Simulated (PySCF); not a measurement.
Gas-phase reaction: C4H6 (cyclic) + 3 C2H2 (acetylene) ⇌ 2 C5H6 (cyclopentadiene)

Computed with PySCF and rigid-rotor harmonic-oscillator thermochemistry at 1 bar. The comparison is the NASA 1993 polynomial table, which mixes measured and estimated data. † marks an energy on the PBE0/def2-TZVP geometry and frequencies. All species are closed-shell singlets. B3LYP is the form with VWN-RPA correlation. The table's entry may be an old estimate for C4H6 (cyclic), C5H6 (cyclopentadiene) (not checked at source).

HF/def2-TZVP† gives ΔH°(298 K) = -527.0 kJ.

Q: What does B3LYP/def2-TZVP† give, and where does the table lie?

A: B3LYP/def2-TZVP†: -565.6 kJ. Table: -572.7 kJ.
